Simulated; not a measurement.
Cartesian coordinates in Å:
```
C 0.1297 0.1810 -1.8725
C 0.4240 0.2886 -0.5865
Cl 2.0713 0.1373 -0.0279
O -0.4774 0.5942 0.3508
C -0.5175 -0.2264 1.5090
H -0.9027 0.2679 -2.1834
H 0.9030 0.0332 -2.6101
H -1.3439 0.1468 2.1104
H 0.4134 -0.1528 2.0748
H -0.7000 -1.2698 1.2354
```

The species carries charge 0 and has multiplicity 1.

List the B3LYP/def2-TZVPP orbital energies in eV. (Best estimate.)

The program gave: Occupied: -2762.76, -521.76, -279.89, -278.46, -276.78, -257.48, -196.56, -196.34, -196.33, -29.81, -23.64, -20.96, -19.25, -15.74, -14.08, -13.52, -13.27, -11.94, -11.32, -10.46, -9.68, -8.85, -8.53, -6.83. Lowest empty: -0.09, 0.83, 1.29, 1.82, 2.48, 2.75, 3.06, 3.24.

B3LYP here is the variant with VWN-RPA as its local correlation; programs differ in this.
